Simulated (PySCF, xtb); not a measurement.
One start, two levels: [CH3O]+ (intended: SMILES C=[OH+]), all coordinates scaled by 1.25.

```xyz
5

C      0.0272    -0.3589     0.3390
O      0.5239     0.5710    -0.7672
H      0.9307    -1.2596     0.8520
H     -1.2442    -0.3609     0.8570
H     -0.2375     1.4083    -1.2808
```
Charge +1, spin multiplicity 1.

With GFN2-xTB in xtb 6.7.1 the first stationary point (minimum) lies 4.11 eV below the start; the intended bonds are there; point group Cs.

**Question.** What does PBE0-D3(BJ)/def2-SVP, restricted, density fitting as run in PySCF give from the same start?

**Answer.** The same connectivity: the first stationary point (minimum) lies 4.42 eV below the start; the intended bonds are there; point group Cs.
Distances (Å): C1–O2 1.240, C1–H3 1.102, C1–H4 1.104, O2–H5 0.985; angles (°): O2–C1–H3 116.1, O2–C1–H4 122.0, H3–C1–H4 121.9, C1–O2–H5 116.5.  Bonds are judged by distance (1.2 times the sum of covalent radii, 1.32 for bridging hydrogen, 1.5 where pieces are held stiffly; atoms across a flat four-ring of two O, N, S or halogen bridges, and doubly bridged s-block atoms, are not joined).
